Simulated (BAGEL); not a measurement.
**NEVPT2(8,8)/cc-pVTZ (density fitting with qzvpp-jkfit) run of LiF (SMILES [Li][F])**

Aim: the vertical singlet–triplet gap of LiF at NEVPT2(8,8)/cc-pVTZ (density fitting with qzvpp-jkfit), from 2 runs. 

The results are computed with BAGEL 1.2.2.

1 further run of the same task is left out (set aside as unsound or not needed).

### 1 Starting point

The species is LiF (2 atoms), meant as a singlet with charge 0. As SMILES, `[Li][F]`. The shape is that of a PBE0-D4/def2-TZVP optimisation.

Bond lengths: Li1–F2 1.560 Å.

### 2 A single-point energy at NEVPT2(8,8)/cc-pVTZ (density fitting with qzvpp-jkfit)

Contents of calc.json:

```json
{ "bagel" : [

{
  "title" : "molecule",
  "basis" : "cc-pvtz.json",
  "df_basis" : "qzvpp-jkfit",
  "angstrom" : true,
  "geometry" : [
    { "atom" : "Li", "xyz" : [      -0.664430,       0.218370,      -0.344950 ] },
    { "atom" : "F", "xyz" : [       0.664430,      -0.218370,       0.344950 ] }
  ]
},

{
  "title" : "hf"
},

{
  "title" : "casscf",
  "nstate" : 1,
  "nact" : 8,
  "nclosed" : 2,
  "maxiter" : 200,
  "natocc" : true
},

{
  "title" : "nevpt2",
  "nstate" : 1,
  "nact" : 8,
  "nclosed" : 2,
  "maxiter" : 200,
  "natocc" : true,
  "ncore" : 1
},

{
  "title" : "print",
  "file" : "orbitals.molden",
  "orbitals" : true
}

]}
```

The basis set cc-pVTZ is read from a file made from the Basis Set Exchange's data (not shown).

Run with:

```console
$ BAGEL_NUM_THREADS=1 BAGEL calc.json > calc.out
```

Output:

```text
* using 1 threads per process

  ===============================================================
  ===============================================================

  *** Geometry ***

  { "atom" : "Li", "xyz" : [     -1.255591,      0.412659,     -0.651861 ] },
  { "atom" : "F", "xyz" : [      1.255591,     -0.412659,      0.651861 ] },

  Number of auxiliary basis functions:      128

  Since a DF basis is specified, we compute 2- and 3-index integrals:
    o Being stored without compression. Storage requirement is 0.004 GB

  Number of basis functions:       60
  Number of electrons      :       12

    * METHOD: MOLECULE                             0.02

  *** RHF ***

  === Nuclear Repulsion ===
     9.1607699988

      * DIIS with orbital gradients will be used.

  === RHF iteration (cc-pvtz.json) ===
      0       -106.76102509          0.03225729           0.00
      1       -106.84693333          0.02813714           0.00
      2       -106.97991097          0.00058088           0.00
      3       -106.98007011          0.00019745           0.00
      4       -106.98008371          0.00003248           0.00
      5       -106.98008424          0.00000712           0.00
      6       -106.98008426          0.00000178           0.00
      7       -106.98008426          0.00000034           0.00
      8       -106.98008426          0.00000010           0.00
      9       -106.98008426          0.00000001           0.00
    * SCF iteration converged.

    * Permanent dipole moment:
           (    2.157522,    -0.709086,     1.120114) a.u.

    * METHOD: HF                                   0.05

  ---------------------------
      CASSCF calculation
  ---------------------------

    * nstate   :      1
    * nclosed  :      2
    * nact     :      8
    * nvirt    :     50
  === CASSCF iteration (cc-pvtz.json) ===

    * Using the second-order algorithm

      0  0      -106.98012014     3.80e-05      0.02

      1  0      -106.98115527     1.14e-03      0.05

      2  0      -107.01889272     7.23e-03      0.06

      3  0      -107.08850599     5.78e-03      0.05

      4  0      -107.11995118     1.86e-03      0.06

      5  0      -107.12437823     5.28e-04      0.07

      6  0      -107.12447927     2.83e-04      0.08

      7  0      -107.12448916     1.41e-04      0.07

      8  0      -107.12449066     6.41e-05      0.07

      9  0      -107.12449091     2.79e-05      0.07

     10  0      -107.12449095     1.19e-05      0.07

     11  0      -107.12449096     5.05e-06      0.07

     12  0      -107.12449096     2.13e-06      0.07

     13  0      -107.12449096     8.96e-07      0.07

     14  0      -107.12449096     3.77e-07      0.07

     15  0      -107.12449096     1.59e-07      0.07

     16  0      -107.12449096     6.68e-08      0.07

     17  0      -107.12449096     2.82e-08      0.06

     18  0      -107.12449096     1.19e-08      0.06

     19  0      -107.12449096     5.03e-09      0.06

    * Second-order optimization converged. *

     guess   0:   closed 1111....             open ........

  === FCI iteration ===

      0  0      -106.97782501     1.14e-02      0.00
      1  0      -107.11463183     3.57e-03      0.00
      2  0      -107.12398472     8.26e-04      0.00
      3  0      -107.12444655     2.30e-04      0.00
      4  0      -107.12448781     6.87e-05      0.00
      5  0      -107.12449087     1.23e-05      0.00
      6  0      -107.12449096     1.74e-06      0.00
      7  0      -107.12449096     2.62e-07      0.00
      8  0      -107.12449096     4.70e-08      0.00
      9  0      -107.12449096     5.04e-09      0.00
     10  0      -107.12449096     8.24e-10      0.00
     11  0      -107.12449096     1.37e-10      0.00
     12  0 *    -107.12449096     2.05e-11      0.00

     * ci vector, state   0, <S^2> = 0.0000
       2222....    -0.9825398729
       222.2...     0.0567826195
       22.2.2..     0.0567826195
       2.22..2.     0.0510065300

    * METHOD: CASSCF                               1.31

    * freezing 1 orbital

  === DF-NEVPT2 calculation ===

    * 3-index integral transformation done
    * assembly done

      NEVPT2 correlation energy:   -0.1267513390      0.04

          (+0)     -0.0103205646
          (+0)'    -0.0002364131
          (+1)     -0.0006663020
          (+1)'    -0.0000101614
          (+2)     -0.0000279156
          (-1)     -0.0009504438
          (-1)'    -0.0201851799
          (-2)     -0.0943543587

      NEVPT2 total energy:       -107.2512422967

    * METHOD: NEVPT2                               7.05

    * METHOD: PRINT                                0.01

  ===============================================================
```

Wall time 8.7 s (1 thread of Arm Neoverse V2, shared host); peak memory 0.54 GiB.

### 3 The triplet at the same level

Contents of nevpt2.json:

```json
{ "bagel" : [

{
  "title" : "molecule",
  "basis" : "cc-pvtz.json",
  "df_basis" : "qzvpp-jkfit",
  "angstrom" : true,
  "geometry" : [
    { "atom" : "Li", "xyz" : [      -0.664430,       0.218370,      -0.344950 ] },
    { "atom" : "F", "xyz" : [       0.664430,      -0.218370,       0.344950 ] }
  ]
},

{
  "title" : "hf"
},

{
  "title" : "casscf",
  "nstate" : 1,
  "nact" : 8,
  "nclosed" : 2,
  "nspin" : 2,
  "maxiter" : 200,
  "natocc" : true
},

{
  "title" : "nevpt2",
  "nstate" : 1,
  "nact" : 8,
  "nclosed" : 2,
  "nspin" : 2,
  "maxiter" : 200,
  "natocc" : true,
  "ncore" : 1
},

{
  "title" : "print",
  "file" : "orbitals.molden",
  "orbitals" : true
}

]}
```

The basis set cc-pVTZ is read from a file made from the Basis Set Exchange's data (not shown).

Run with:

```console
$ BAGEL_NUM_THREADS=1 BAGEL nevpt2.json > nevpt2.out
```

Output:

```text
* using 1 threads per process

  ===============================================================
  ===============================================================

  *** Geometry ***

  { "atom" : "Li", "xyz" : [     -1.255591,      0.412659,     -0.651861 ] },
  { "atom" : "F", "xyz" : [      1.255591,     -0.412659,      0.651861 ] },

  Number of auxiliary basis functions:      128

  Since a DF basis is specified, we compute 2- and 3-index integrals:
    o Being stored without compression. Storage requirement is 0.004 GB

  Number of basis functions:       60
  Number of electrons      :       12

    * METHOD: MOLECULE                             0.02

  *** RHF ***

  === Nuclear Repulsion ===
     9.1607699988

      * DIIS with orbital gradients will be used.

  === RHF iteration (cc-pvtz.json) ===
      0       -106.76102509          0.03225729           0.00
      1       -106.84693333          0.02813714           0.00
      2       -106.97991097          0.00058088           0.00
      3       -106.98007011          0.00019745           0.00
      4       -106.98008371          0.00003248           0.00
      5       -106.98008424          0.00000712           0.00
      6       -106.98008426          0.00000178           0.00
      7       -106.98008426          0.00000034           0.00
      8       -106.98008426          0.00000010           0.00
      9       -106.98008426          0.00000001           0.00
    * SCF iteration converged.

    * Permanent dipole moment:
           (    2.157522,    -0.709086,     1.120114) a.u.

    * METHOD: HF                                   0.05

  ---------------------------
      CASSCF calculation
  ---------------------------

    * nstate   :      1
    * nclosed  :      2
    * nact     :      8
    * nvirt    :     50
  === CASSCF iteration (cc-pvtz.json) ===

    * Using the second-order algorithm

      0  0      -106.67209615     6.54e-02      0.02

      1  0      -106.79960997     5.37e-03      0.05

      2  0      -106.80351389     4.82e-04      0.05

      3  0      -106.81277356     8.13e-04      0.04

      4  0      -106.82439849     1.03e-03      0.04

      5  0      -106.84109415     1.46e-03      0.06

      6  0      -106.84708805     1.12e-03      0.06

      7  0      -106.85181724     1.45e-03      0.06

      8  0      -106.85703587     1.48e-03      0.08

      9  0      -106.86061478     1.12e-03      0.09

     10  0      -106.86241089     7.19e-04      0.09

     11  0      -106.86317390     4.37e-04      0.08

     12  0      -106.86347456     2.73e-04      0.08

     13  0      -106.86358823     1.82e-04      0.08
[... 191 lines of this table left out ...]
    109  0      -106.87512178     2.84e-08      0.07

    110  0      -106.87512178     2.38e-08      0.07

    111  0      -106.87512178     2.00e-08      0.07

    112  0      -106.87512178     1.68e-08      0.07

    113  0      -106.87512178     1.41e-08      0.07

    114  0      -106.87512178     1.19e-08      0.07

    115  0      -106.87512178     9.95e-09      0.06

    * Second-order optimization converged. *

     guess   0:   closed 111.....             open ...11...

  === FCI iteration ===

      0  0      -106.80184121     1.07e-02      0.00
      1  0      -106.87312249     2.08e-03      0.00
      2  0      -106.87508096     2.89e-04      0.00
      3  0      -106.87511977     6.06e-05      0.00
      4  0      -106.87512174     9.61e-06      0.00
      5  0      -106.87512178     1.65e-06      0.00
      6  0      -106.87512178     3.56e-07      0.00
      7  0      -106.87512178     6.67e-08      0.00
      8  0      -106.87512178     1.80e-08      0.00
      9  0      -106.87512178     3.92e-09      0.00
     10  0      -106.87512178     7.01e-10      0.00
     11  0      -106.87512178     1.28e-10      0.00
     12  0 *    -106.87512178     3.93e-11      0.00

     * ci vector, state   0, <S^2> = 2.0000
       222aa...     0.9922819090

    * METHOD: CASSCF                               9.55

    * freezing 1 orbital

  === DF-NEVPT2 calculation ===

    * 3-index integral transformation done
    * assembly done

      NEVPT2 correlation energy:   -0.1387591929      0.04

          (+0)     -0.0098269782
          (+0)'    -0.0002590411
          (+1)     -0.0008293915
          (+1)'    -0.0000095205
          (+2)     -0.0000241671
          (-1)     -0.0011850393
          (-1)'    -0.0489503266
          (-2)     -0.0776747286

      NEVPT2 total energy:       -107.0138809760

    * METHOD: NEVPT2                               6.33

    * METHOD: PRINT                                0.01

  ===============================================================
```

Run time: 16 s. Hardware: 1 thread of Arm Neoverse V2, shared host; peak memory 0.51 GiB.

### 4 Summary of results

Level: NEVPT2(8,8)/cc-pVTZ (density fitting with qzvpp-jkfit), 1 core orbital frozen.

| quantity | value |
| --- | --- |
| singlet: total energy | -107.25124 Eh |
| triplet: total energy | -107.01388 Eh |
| vertical energy of the triplet above the singlet | 6.459 eV |

At this shape the triplet lies 6.46 eV (149 kcal/mol) above the singlet.
